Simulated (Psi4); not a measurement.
# SiS (SMILES [Si-]#[S+]): M06-2X/6-311+G(d,p) (sweep point 5)

Aim: the vertical singlet–triplet gap of SiS at M06-2X/6-311+G** (sweep point 5), from 2 runs. The job is set up through a Python script.

The calculation is run with Psi4 1.11.

4 further runs of the same task are left out: 4 set aside as unsound or not needed.

**1. The molecule**

The species is SiS (2 atoms), meant as a singlet with charge 0. As SMILES, `[Si-]#[S+]`. Geometry: the measured bond length.

Bond lengths: Si1–S2 1.929 Å.

**2. The energy at M06-2X/6-311+G(d,p) (sweep point 5)**

ssi.py

```python
import psi4

psi4.set_memory(1600000000)
psi4.set_num_threads(1)
psi4.set_output_file('run.log', False)

m = psi4.geometry("""
Si     0.000000     0.000000     0.000000
S      0.000000     0.000000     1.929321
symmetry c1
""")

psi4.set_options({
    'reference': 'rks',
    'puream': True,
    'scf_type': 'pk',
    'dft_radial_points': 75,
    'dft_spherical_points': 302,
})

e = psi4.energy("m06-2x/6-311+G**", molecule=m)
print(f'total energy {e:.8f} hartree = {e * 27.211386:.5f} eV')
```

Started as:

```console
$ python ssi.py
```

run.log:

```text
[...]
  Running in c1 symmetry.
[...]
  Nuclear repulsion =   61.439073741528752
[...]
  Multiplicity = 1
[...]
  Nalpha       = 15
  Nbeta        = 15
[...]
    Number of basis functions: 60
[...]
   @RKS iter   1:  -687.60541265506890   -3.95370e-01   7.91813e-03 ADIIS/DIIS
[...]
   @RKS iter   8:  -687.67160604425044   -1.08483e-08   1.52703e-07 DIIS
[...]
    Orbital Energies [Eh]
    ---------------------
    Doubly Occupied:
       1A    -89.885625     2A    -67.049481     3A     -8.253373
       4A     -6.171706     5A     -6.171401     6A     -6.171401
       7A     -5.597092     8A     -3.905568     9A     -3.905568
      10A     -3.903512    11A     -0.801536    12A     -0.500881
      13A     -0.343705    14A     -0.343705    15A     -0.335153
[...]
  @RKS Final Energy:  -687.67160604425044
   => Energetics <=
    Nuclear Repulsion Energy =             61.4390737415287518
    One-Electron Energy =               -1073.6758782559572865
    Two-Electron Energy =                 346.6235553285090987
    DFT Exchange-Correlation Energy =     -22.0583568583309884
    Empirical Dispersion Energy =           0.0000000000000000
    VV10 Nonlocal Energy =                  0.0000000000000000
    Total Energy =                       -687.6716060442503249
[...]
 Multipole Moments:
 ------------------------------------------------------------------------------------
     Multipole            Electronic (a.u.)      Nuclear  (a.u.)        Total (a.u.)
 ------------------------------------------------------------------------------------
 L = 1.  Multiply by 2.5417464519 to convert [e a0] to [Debye]
 Dipole X            :         -0.0000000            0.0000000           -0.0000000
 Dipole Y            :          0.0000000            0.0000000            0.0000000
 Dipole Z            :         -0.8283141            0.0013275           -0.8269866
 Magnitude           :                                                    0.8269866
[...]
```

On the terminal:

```text
total energy -687.67160604 hartree = -18712.49751 eV
```

Run time: 2.3 s. Hardware: 1 thread of Intel Xeon 6975P-C (Granite Rapids), shared host; peak memory 0.37 GiB.

**3. The triplet at the same level**

calc.py

```python
import psi4

psi4.set_memory('1600 MB')
psi4.set_num_threads(1)
psi4.core.set_output_file('psi4.out', False)

mol = psi4.geometry("""
0 3
Si     0.000000     0.000000     0.000000
S      0.000000     0.000000     1.929321
symmetry c1
""")

psi4.set_options({
    'reference': 'uks',
    'puream': True,
    'scf_type': 'pk',
    'dft_radial_points': 75,
    'dft_spherical_points': 302,
    'maxiter': 150,
})

energy_value = psi4.energy("m06-2x/6-311+G**")
print(f'm06-2x/6-311+G** energy: {energy_value:.10f} Eh')
```

Started as:

```console
$ python calc.py
```

psi4.out:

```text
[...]
  Running in c1 symmetry.
[...]
  Nuclear repulsion =   61.439073741528752
[...]
  Multiplicity = 3
[...]
  Nalpha       = 16
  Nbeta        = 14
[...]
    Number of basis functions: 60
[...]
   @UKS iter   1:  -687.47588320881528   -2.65840e-01   7.84412e-03 DIIS/ADIIS
[...]
   @UKS iter  10:  -687.54694157458903   -3.89039e-07   8.63213e-07 DIIS
[...]
   @S^2 Observed:                2.014413325E+00
[...]
    Orbital Energies [Eh]
    ---------------------
    Alpha Occupied:
       1A    -89.900589     2A    -67.071456     3A     -8.265543
       4A     -6.191355     5A     -6.183005     6A     -6.182476
       7A     -5.615983     8A     -3.929524     9A     -3.928377
      10A     -3.926139    11A     -0.821235    12A     -0.539845
      13A     -0.381828    14A     -0.366802    15A     -0.353420
      16A     -0.209439
    Alpha Virtual:
      17A     -0.082642    18A      0.016218    19A      0.025002
      20A      0.040393    21A      0.049978    22A      0.070532
      23A      0.082933    24A      0.087972    25A      0.102089
[...]
  @UKS Final Energy:  -687.54694157458903
   => Energetics <=
    Nuclear Repulsion Energy =             61.4390737415287518
    One-Electron Energy =               -1073.1802214993442703
    Two-Electron Energy =                 346.2457769164009278
    DFT Exchange-Correlation Energy =     -22.0515707331744863
    Empirical Dispersion Energy =           0.0000000000000000
    VV10 Nonlocal Energy =                  0.0000000000000000
    Total Energy =                       -687.5469415745890274
[...]
 Multipole Moments:
 ------------------------------------------------------------------------------------
     Multipole            Electronic (a.u.)      Nuclear  (a.u.)        Total (a.u.)
 ------------------------------------------------------------------------------------
 L = 1.  Multiply by 2.5417464519 to convert [e a0] to [Debye]
 Dipole X            :         -0.0000003            0.0000000           -0.0000003
 Dipole Y            :          0.0000000            0.0000000            0.0000000
 Dipole Z            :         -1.0044750            0.0013275           -1.0031475
 Magnitude           :                                                    1.0031475
[...]
```

On the terminal:

```text
m06-2x/6-311+G** energy: -687.5469415746 Eh
```

Wall time 2.9 s (1 thread of Intel Xeon 6975P-C (Granite Rapids), shared host); peak memory 0.37 GiB.

**4. Outcome**

Level: M06-2X/6-311+G** (sweep point 5).

| quantity | value |
| --- | --- |
| singlet: total energy | -687.67161 Eh |
| singlet: dipole moment | 2.10 D |
| singlet: HOMO energy | -9.12 eV |
| singlet: LUMO energy | -1.64 eV |
| singlet: HOMO–LUMO gap | 7.48 eV |
| triplet: total energy | -687.54694 Eh |
| triplet: dipole moment | 2.55 D |
| triplet: HOMO energy (highest over α and β) | -5.70 eV |
| triplet: LUMO energy (lowest over α and β) | -4.88 eV |
| triplet: ⟨S²⟩ | 2.014 |
| vertical energy of the triplet above the singlet | 3.392 eV |

In words: At this shape the triplet lies 3.39 eV (78 kcal/mol) above the singlet.
